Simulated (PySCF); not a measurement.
Choosing a molecule for a target property.

All species are isolated and taken at one optimised geometry, non-relativistic unless stated; the electronic structure was computed with PySCF and density fitting.

Dipoles, sizes and rotational constants follow the conformer. The torsions of the flexible species, by atom-mapped SMILES:
- `[CH3:1][CH2:2][CH:3]([OH:4])[CH2:5][CH3:6]`: C1–C2–C3–O4 -60°, C2–C3–C5–C6 -176°, H–O4–C3–C2 -62°
- `[CH3:1][Si:2]1([PH2:3])[CH2:4][SiH2:5][CH2:6]1`: H–P3–Si2–C1 159°, H–P3–Si2–C1 67°
- `[CH3:1][CH2:2][CH2:3][O:4][CH2:5][CH3:6]`: C1–C2–C3–O4 180°, C2–C3–O4–C5 180°, C3–O4–C5–C6 180°

The conformers of `C[C@@H]1CO[Si@@](N)(F)O1` and `O=[PH]1CCPCC1` aren't listed.

Question: Wanted: lowest triplet excitation (Tamm–Dancoff) above 6.7 eV (TDA CAM-B3LYP/def2-SVPD) and HOMO energy above -9.1 eV (CAM-B3LYP/def2-SVPD), at GFN2-xTB geometries. Which candidate meets both?
A. `CCC(O)CC`
B. `CCCOCC`
C. `c1cnnn1[SiH3]`
D. `C[Si]1(P)C[SiH2]C1`
E. `O=[PH]1CCPCC1`
F. `C[C@@H]1CO[Si@@](N)(F)O1`

Answer: B. Computed values:
| species | lowest triplet excitation (Tamm–Dancoff) | HOMO energy |
| --- | --- | --- |
| c1cnnn1[SiH3] | 4.58 eV | -9.02 eV |
| O=[PH]1CCPCC1 | 5.41 eV | -8.48 eV |
| C[Si]1(P)C[SiH2]C1 | 5.62 eV | -8.33 eV |
| C[C@@H]1CO[Si@@](N)(F)O1 | 6.67 eV | -9.48 eV |
| CCC(O)CC | 6.80 eV | -9.23 eV |
| CCCOCC | 6.99 eV | -8.81 eV |

Question: Wanted: static isotropic polarisability between 50 au and 100 au (CAM-B3LYP/def2-SVPD) and electronic spatial extent ⟨r²⟩ about the centre of nuclear charge above 900 bohr² (CAM-B3LYP/def2-SVPD), at GFN2-xTB geometries. Which candidate meets both?
A. `C=CF` (C2H3F)
B. `CCC(O)CC` (C5H12O)
C. `C[Si]1(P)C[SiH2]C1` (C3H11PSi2)
D. `CCCOCC` (C5H12O)

Answer: D. Computed values:
```
                       species  static isotropic polarisability  electronic spatial extent ⟨r²⟩ about the centre of nuclear charge
                  C=CF (C2H3F)                          26.8 au                                                          153 bohr²
             CCC(O)CC (C5H12O)                          67.2 au                                                          796 bohr²
               CCCOCC (C5H12O)                          68.9 au                                                         1020 bohr²
C[Si]1(P)C[SiH2]C1 (C3H11PSi2)                         114.0 au                                                         1275 bohr²
```

Question: Wanted: lowest singlet excitation below 6.7 eV (TDDFT CAM-B3LYP/def2-SVPD) and smallest rotational constant above 1.7 GHz (GFN2-xTB), at GFN2-xTB geometries. Which candidate meets both?
A. `C(F)=C` (C2H3F)
B. `CCC(O)CC` (C5H12O)
C. `C[Si]1(P)C[SiH2]C1` (C3H11PSi2)
D. `[SiH3]n1ccnn1` (C2H5N3Si)

Answer: D. Computed values:
```
                       species  lowest singlet excitation  smallest rotational constant
      [SiH3]n1ccnn1 (C2H5N3Si)                    5.59 eV                     1.798 GHz
C[Si]1(P)C[SiH2]C1 (C3H11PSi2)                    6.41 eV                     1.027 GHz
             CCC(O)CC (C5H12O)                    7.08 eV                     1.673 GHz
                C(F)=C (C2H3F)                    7.50 eV                     9.208 GHz
```

Time and hardware: 7 timed runs behind this (TDDFT CAM-B3LYP/def2-SVPD; inputs of 6 to 18 atoms) needed 2.9 s to 2.2 min of wall time each (median 46 s), on one thread of Arm Neoverse V1 (where recorded). Some hosts were shared, so the times are rough.
